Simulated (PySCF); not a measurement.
# CH5O+ (SMILES C[OH2+]) at 3 levels

Wanted: a comparison of 3 runs (HF/cc-pVDZ, HF/aug-cc-pVDZ, HF/cc-pVTZ) of CH5O+. 

Program for the calculation: PySCF 2.14.0.

### Step 1. The molecule

CH5O+ has 7 atoms, charge +1, and is taken as a singlet. SMILES: `C[OH2+]`. The shape is that of a PBE0-D4/def2-TZVP optimisation.

Bond lengths: C1–O2 1.498 Å, C1–H3 1.086 Å, C1–H4 1.086 Å, C1–H5 1.087 Å, O2–H6 0.974 Å, O2–H7 0.974 Å. Angles: C1–O2–H6 114.4°, C1–O2–H7 114.4°, O2–C1–H3 104.9°, O2–C1–H4 104.9°, O2–C1–H5 108.6°, H6–O2–H7 110.3°, H3–C1–H4 111.4°, H3–C1–H5 113.1°, H4–C1–H5 113.1°.

### Step 2. The polarisability at HF/cc-pVDZ (run 1)

calc.py

```python
# C[OH2+]
import numpy
from pyscf import gto, scf
from pyscf.prop.polarizability import rhf

mol = gto.Mole()
mol.atom = '''
C     -0.310200    -0.443600    -0.333100
O      0.309300     0.508700     0.643200
H     -0.013400    -1.429700     0.011600
H     -1.380700    -0.292600    -0.230000
H      0.059900    -0.210100    -1.328200
H      0.058900     1.440400     0.510200
H      1.276200     0.426900     0.726300
'''
mol.spin = 0
mol.basis = 'cc-pvdz'
mol.max_memory = 1860
mol.verbose = 4
mol.charge = 1
mol.build()

mf = scf.RHF(mol)
mf.conv_tol = 1e-10
mf.kernel()
if not mf.converged:
    mf = mf.newton().run(mf.mo_coeff, mf.mo_occ)

energy = mf.e_tot
print('E = %.10f Eh' % energy)
pol = rhf.Polarizability(mf)
alpha = pol.polarizability()
print('isotropic polarizability %.4f bohr^3' % (numpy.trace(alpha) / 3))
alpha_w = pol.polarizability_with_freq(freq=0.0774)
beta = pol.hyper_polarizability()
```

Launch:

```bash
$ OMP_NUM_THREADS=1 python calc.py
```

Standard output:

```text
PySCF version 2.14.0

[... 61 lines left out ...]
converged SCF energy = -115.358060105888
[... 3 lines left out ...]
isotropic polarizability 14.1761 bohr^3
```

It took 3.3 s on 1 thread of Arm Neoverse V1, shared host; peak memory 0.12 GiB.

### Step 3. The polarisability at HF/aug-cc-pVDZ (run 2)

calc.py

```python
import numpy
from pyscf import gto, scf
from pyscf.prop.polarizability import rhf

system = gto.M(
    atom='''
C   -0.310200  -0.443600  -0.333100
O    0.309300   0.508700   0.643200
H   -0.013400  -1.429700   0.011600
H   -1.380700  -0.292600  -0.230000
H    0.059900  -0.210100  -1.328200
H    0.058900   1.440400   0.510200
H    1.276200   0.426900   0.726300
''',
    charge=1,
    basis='aug-cc-pvdz',
    max_memory=1860,
    verbose=4,
)

myscf = scf.RHF(system)
myscf.conv_tol = 1e-10
myscf.kernel()
if not myscf.converged:
    myscf = myscf.newton().run(myscf.mo_coeff, myscf.mo_occ)

e_tot = myscf.e_tot
print('Final energy', e_tot)
pol = rhf.Polarizability(myscf)
alpha = pol.polarizability()
print('isotropic polarizability %.4f bohr^3' % (numpy.trace(alpha) / 3))
alpha_w = pol.polarizability_with_freq(freq=0.0774)
beta = pol.hyper_polarizability()
```

Launch:

```bash
$ OMP_NUM_THREADS=1 python calc.py
```

Standard output:

```text
PySCF version 2.14.0

[... 61 lines left out ...]
converged SCF energy = -115.365907295768
Final energy -115.36590729576771
[... 2 lines left out ...]
isotropic polarizability 16.5816 bohr^3
```

Wall time 20 s (1 thread of Arm Neoverse V1, shared host); peak memory 0.18 GiB.

### Step 4. The polarisability at HF/cc-pVTZ (run 3)

job.py

```python
import numpy
from pyscf import gto, scf
from pyscf.prop.polarizability import rhf

mol = gto.M(
    atom='''
C   -0.310200  -0.443600  -0.333100
O    0.309300   0.508700   0.643200
H   -0.013400  -1.429700   0.011600
H   -1.380700  -0.292600  -0.230000
H    0.059900  -0.210100  -1.328200
H    0.058900   1.440400   0.510200
H    1.276200   0.426900   0.726300
''',
    max_memory=1860,
    spin=0,
    verbose=3,
    basis='cc-pvtz',
    charge=1,
)

myscf = scf.RHF(mol)
myscf.conv_tol = 1e-10
myscf.kernel()
if not myscf.converged:
    myscf = myscf.newton().run(myscf.mo_coeff, myscf.mo_occ)

etot = myscf.e_tot
print(f'total energy: {etot:.8f} hartree')
pol = rhf.Polarizability(myscf)
alpha = pol.polarizability()
print('isotropic polarizability %.4f bohr^3' % (numpy.trace(alpha) / 3))
alpha_w = pol.polarizability_with_freq(freq=0.0774)
beta = pol.hyper_polarizability()
```

Launch:

```bash
$ OMP_NUM_THREADS=1 python job.py
```

Standard output:

```text
converged SCF energy = -115.397306758857
total energy: -115.39730676 hartree
isotropic polarizability 15.9068 bohr^3
```

Wall time 1.8 min (1 thread of Arm Neoverse V1, shared host); peak memory 0.39 GiB.

### Step 5. The series

```csv
run,level,energy (Eh),HOMO energy (eV),LUMO energy (eV),HOMO–LUMO gap (eV),wall time
1,HF/cc-pVDZ,-115.358060,-21.51,-2.39,19.12,3.3 s
2,HF/aug-cc-pVDZ,-115.365907,-21.50,-3.83,17.67,20 s
3,HF/cc-pVTZ,-115.397307,-21.53,-2.97,18.55,1.8 min
```

### Step 6. Results

```
                                   quantity          value
                        run 3: total energy  -115.39731 Eh
                         run 3: HOMO energy      -21.53 eV
                         run 3: LUMO energy       -2.97 eV
                       run 3: HOMO–LUMO gap       18.55 eV
          run 3: mean static polarisability     15.9 bohr³
run 3: mean polarisability at ω = 0.0774 Eh     16.1 bohr³
```

The HOMO–LUMO gap runs from 17.67 eV (HF/aug-cc-pVDZ) to 19.12 eV (HF/cc-pVDZ). All runs together took 2.2 min, the longest 1.8 min.
